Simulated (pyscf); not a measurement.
H₂C=NH₂⁺ + hydrogen (H₂) → H₃C–NH₃⁺ (addition across a multiple bond or ene-type step; singlet surface; H–H broken, C–H, H–N formed). Structures and frequencies: ωB97X-D3(BJ)/def2-SVP in PySCF. Energies in kcal/mol from the separated reactants.

```csv
level,barrier,reaction energy
ωB97X-D3(BJ)/def2-TZVP,43.5,-42.6
r²SCAN/def2-TZVP,41.4,-42.6
B3LYP-D3(BJ)/def2-TZVP,?,?
PBE0-D3(BJ)/def2-TZVP,?,-45.2
ωB97M-D3(BJ)/def2-TZVP,43.8,-41.7
HF/def2-TZVP,56.1,-38.1
```

Question: What belongs in the gaps?

Answer: 
- B3LYP-D3(BJ)/def2-TZVP, barrier: 45.5
- B3LYP-D3(BJ)/def2-TZVP, reaction energy: -40.0
- PBE0-D3(BJ)/def2-TZVP, barrier: 38.8

The functionals in the table span 6.7 kcal/mol in this barrier, from PBE0-D3(BJ) to B3LYP-D3(BJ). On the product side the descent stops at the eclipsed form, which is the top of the rotation about C–N and no minimum, 2.3 kcal/mol over the staggered minimum and 83.8 kcal/mol under the saddle at ωB97X-D3(BJ)/def2-TZVP. At the saddle there is also a short C–H contact that neither side keeps. This saddle turned up in a search for another step; its sides and bond changes are read from the two ends of the descent. This is the saddle that the search found; another between the same sides may lie lower.
